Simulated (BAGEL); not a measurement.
# BH3Cl− (SMILES [H][B-]([H])([H])Cl) at FCI/STO-3G (density fitting with qzvpp-jkfit)

What is the vertical ionisation energy of BH3Cl− at FCI/STO-3G (density fitting with qzvpp-jkfit)? 

The calculation is run with BAGEL 1.2.2.

5 further runs of the same task are left out: 4 that didn't finish, 1 set aside as unsound or not needed.

## Step 1: The molecule

BH3Cl−: 5 atoms, total charge -1, spin state singlet. As SMILES, `[H][B-]([H])([H])Cl`. The coordinates come from a GFN2-xTB relaxation.

Bond lengths: B1–Cl2 1.875 Å, B1–H3 1.207 Å, B1–H4 1.208 Å, B1–H5 1.207 Å. Angles: Cl2–B1–H3 106.7°, Cl2–B1–H4 106.7°, Cl2–B1–H5 106.7°, H3–B1–H4 112.1°, H3–B1–H5 112.2°, H4–B1–H5 112.1°.

## Step 2: The energy at FCI/STO-3G (density fitting with qzvpp-jkfit)

Contents of input.json:

```json
{ "bagel" : [

{
  "title" : "molecule",
  "basis" : "sto-3g",
  "df_basis" : "qzvpp-jkfit",
  "angstrom" : true,
  "geometry" : [
    { "atom" : "B", "xyz" : [   -0.001280,    0.001630,   -0.167010 ] },
    { "atom" : "Cl", "xyz" : [    0.013600,   -0.021140,    1.707330 ] },
    { "atom" : "H", "xyz" : [    1.152300,    0.011380,   -0.522240 ] },
    { "atom" : "H", "xyz" : [   -0.586640,    1.005700,   -0.497000 ] },
    { "atom" : "H", "xyz" : [   -0.577980,   -0.997580,   -0.521080 ] }
  ]
},
{
  "title" : "hf",
  "charge" : -1
},
{
  "title" : "fci",
  "nstate" : 1,
  "charge" : -1,
  "ncore" : 6
}

]}
```

On the command line:

```console
$ BAGEL_NUM_THREADS=1 BAGEL input.json > input.out
```

What it wrote:

```text
* using 1 threads per process

  ===============================================================
  ===============================================================

  *** Geometry ***

  { "atom" : "B", "xyz" : [     -0.002419,      0.003080,     -0.315603 ] },
  { "atom" : "Cl", "xyz" : [      0.025700,     -0.039949,      3.226386 ] },
  { "atom" : "H", "xyz" : [      2.177531,      0.021505,     -0.986891 ] },
  { "atom" : "H", "xyz" : [     -1.108589,      1.900498,     -0.939194 ] },
  { "atom" : "H", "xyz" : [     -1.092224,     -1.885153,     -0.984698 ] },

  Number of auxiliary basis functions:      257

  Since a DF basis is specified, we compute 2- and 3-index integrals:
    o Being stored without compression. Storage requirement is 0.001 GB

  Number of basis functions:       17
  Number of electrons      :       25

    * METHOD: MOLECULE                             0.04

  *** RHF ***

  === Nuclear Repulsion ===
    42.1397214381

      * DIIS with orbital gradients will be used.

  === RHF iteration (sto-3g) ===
      0       -480.63427466          0.01177428           0.00
      1       -480.65382228          0.00283569           0.00
      2       -480.65505771          0.00028633           0.00
      3       -480.65506910          0.00002924           0.00
      4       -480.65506922          0.00000256           0.00
      5       -480.65506922          0.00000025           0.00
      6       -480.65506922          0.00000003           0.00
      7       -480.65506922          0.00000000           0.00
    * SCF iteration converged.

    * Permanent dipole moment:
           (   -0.007203,     0.011738,    -0.889016) a.u.

    * METHOD: HF                                   0.05

  ---------------------------
        FCI calculation
  ---------------------------

  Performs exactly the same way as Knowles & Handy 1984 CPL

  o alpha-beta strings
      length:           660
  o size of the space
      determinant space:  108900
      spin-adapted space: 32670

  o single displacement lists (alpha)
      length:         11550
  o single displacement lists (beta)
      length:         11550

     guess   0:   closed 1111111....          open ...........

  === FCI iteration ===

      0  0      -480.65506922     9.91e-04      0.12
      1  0      -480.71364061     3.16e-04      0.12
      2  0      -480.71766029     1.12e-04      0.12
      3  0      -480.71810660     3.31e-05      0.12
      4  0      -480.71813879     1.13e-05      0.12
      5  0      -480.71814220     3.45e-06      0.13
      6  0      -480.71814248     1.13e-06      0.13
      7  0      -480.71814251     3.32e-07      0.13
      8  0      -480.71814252     1.00e-07      0.13
      9  0      -480.71814252     3.02e-08      0.13
     10  0      -480.71814252     8.93e-09      0.13
     11  0      -480.71814252     2.81e-09      0.13
     12  0      -480.71814252     9.02e-10      0.13
     13  0      -480.71814252     2.48e-10      0.13
     14  0 *    -480.71814252     7.10e-11      0.12

     * ci vector, state   0, <S^2> = -0.0000
       2222222....    -0.9807069529
       2222.222...     0.0622259262

    * METHOD: FCI                                  1.93

  ===============================================================
```

It took 2.2 s on 1 thread of Arm Neoverse V1, shared host; peak memory 0.18 GiB.

## Step 3: Doublet neutral BH3Cl at the same level

Contents of job.json:

```json
{ "bagel": [

{
  "title": "molecule",
  "basis": "sto-3g",
  "df_basis": "qzvpp-jkfit",
  "angstrom": "true",
  "geometry": [
    { "atom": "B", "xyz": [   -0.001280,    0.001630,   -0.167010 ] },
    { "atom": "Cl", "xyz": [    0.013600,   -0.021140,    1.707330 ] },
    { "atom": "H", "xyz": [    1.152300,    0.011380,   -0.522240 ] },
    { "atom": "H", "xyz": [   -0.586640,    1.005700,   -0.497000 ] },
    { "atom": "H", "xyz": [   -0.577980,   -0.997580,   -0.521080 ] }
  ]
},
{
  "title": "hf",
  "charge": 1
},
{
  "title": "fci",
  "nstate": 1,
  "ncore": 6,
  "nspin": 1
}

]}
```

On the command line:

```console
$ BAGEL_NUM_THREADS=1 BAGEL job.json > job.out
```

What it wrote:

```text
* using 1 threads per process

  ===============================================================
  ===============================================================

  *** Geometry ***

  { "atom" : "B", "xyz" : [     -0.002419,      0.003080,     -0.315603 ] },
  { "atom" : "Cl", "xyz" : [      0.025700,     -0.039949,      3.226386 ] },
  { "atom" : "H", "xyz" : [      2.177531,      0.021505,     -0.986891 ] },
  { "atom" : "H", "xyz" : [     -1.108589,      1.900498,     -0.939194 ] },
  { "atom" : "H", "xyz" : [     -1.092224,     -1.885153,     -0.984698 ] },

  Number of auxiliary basis functions:      257

  Since a DF basis is specified, we compute 2- and 3-index integrals:
    o Being stored without compression. Storage requirement is 0.001 GB

  Number of basis functions:       17
  Number of electrons      :       25

    * METHOD: MOLECULE                             0.04

  *** RHF ***

  === Nuclear Repulsion ===
    42.1397214381

      * DIIS with orbital gradients will be used.

  === RHF iteration (sto-3g) ===
      0       -479.98021964          0.03703249           0.00
      1       -480.04768336          0.03203308           0.00
      2       -480.13289908          0.00338368           0.00
      3       -480.13529804          0.00162920           0.00
      4       -480.13608747          0.00065693           0.00
      5       -480.13624918          0.00030172           0.00
      6       -480.13629880          0.00026489           0.00
      7       -480.13643459          0.00019230           0.00
      8       -480.13648896          0.00017480           0.00
      9       -480.13653688          0.00015691           0.00
     10       -480.13665255          0.00009980           0.00
     11       -480.13669212          0.00006241           0.00
     12       -480.13670202          0.00005042           0.00
     13       -480.13670258          0.00002767           0.00
     14       -480.13670275          0.00000962           0.00
     15       -480.13670276          0.00000792           0.00
     16       -480.13670279          0.00000232           0.00
     17       -480.13670279          0.00000137           0.00
     18       -480.13670279          0.00000110           0.00
     19       -480.13670279          0.00000091           0.00
     20       -480.13670279          0.00000085           0.00
     21       -480.13670280          0.00000051           0.00
     22       -480.13670280          0.00000021           0.00
     23       -480.13670280          0.00000002           0.00
     24       -480.13670280          0.00000001           0.00
    * SCF iteration converged.

    * Permanent dipole moment:
           (    0.155183,    -0.270991,     0.924076) a.u.

    * METHOD: HF                                   0.08

  ---------------------------
        FCI calculation
  ---------------------------

  Performs exactly the same way as Knowles & Handy 1984 CPL

  o alpha-beta strings
      length:           792
  o size of the space
      determinant space:  152460
      spin-adapted space: 76230

  o single displacement lists (alpha)
      length:         11550
  o single displacement lists (beta)
      length:         16632

     guess   0:   closed 111111.....          open ......1....

  === FCI iteration ===

      0  0      -480.57273272     9.04e-04      0.17
      1  0      -480.65340345     3.85e-04      0.17
      2  0      -480.66490601     1.30e-04      0.17
      3  0      -480.66592978     4.69e-05      0.17
      4  0      -480.66605552     1.68e-05      0.17
      5  0      -480.66608344     1.19e-05      0.17
      6  0      -480.66609669     8.06e-06      0.17
      7  0      -480.66610005     3.36e-06      0.17
      8  0      -480.66610054     1.26e-06      0.18
      9  0      -480.66610061     5.03e-07      0.18
     10  0      -480.66610062     3.34e-07      0.18
     11  0      -480.66610063     2.82e-07      0.17
     12  0      -480.66610064     2.56e-07      0.17
     13  0      -480.66610065     4.02e-07      0.18
     14  0      -480.66610070     9.45e-07      0.17
     15  0      -480.66610094     2.12e-06      0.18
     16  0      -480.66610171     3.16e-06      0.17
     17  0      -480.66610250     2.08e-06      0.18
     18  0      -480.66610272     8.69e-07      0.18
     19  0      -480.66610275     3.18e-07      0.18
    ** throwing out 1 trial vectors **
     20  0      -480.66610276     1.23e-07      0.18
    ** throwing out 1 trial vectors **
     21  0      -480.66610276     4.92e-08      0.17
    ** throwing out 1 trial vectors **
     22  0      -480.66610276     1.95e-08      0.18
    ** throwing out 1 trial vectors **
     23  0      -480.66610276     7.11e-09      0.18
    ** throwing out 1 trial vectors **
     24  0      -480.66610276     2.55e-09      0.18
    ** throwing out 1 trial vectors **
     25  0      -480.66610276     9.25e-10      0.18
    ** throwing out 1 trial vectors **
     26  0      -480.66610276     3.19e-10      0.17
    ** throwing out 1 trial vectors **
     27  0      -480.66610276     1.10e-10      0.17
    ** throwing out 1 trial vectors **
     28  0 *    -480.66610276     3.81e-11      0.17

     * ci vector, state   0, <S^2> = 0.7500
       222222a....     0.9369794946
       2222a22....     0.1908201431
       22222a2....    -0.1125104730
       222ba22a...    -0.0820782850
       222a222....     0.0813933885
       222aa22b...     0.0771480796
       22a2222....     0.0586702048

    * METHOD: FCI                                  5.12

  ===============================================================
```

Wall time 5.4 s (1 thread of Arm Neoverse V1, shared host); peak memory 0.25 GiB.

## Step 4: Results

Level: FCI/STO-3G (density fitting with qzvpp-jkfit), 6 core orbitals frozen.

```
                                           quantity          value
                       singlet BH3Cl−: total energy  -480.71814 Eh
                doublet neutral BH3Cl: total energy  -480.66610 Eh
vertical detachment energy (to the doublet neutral)       1.416 eV
```

The vertical ionisation energy comes to 1.42 eV (33 kcal/mol). In a minimal basis such a difference can be off by several eV, whatever the method.
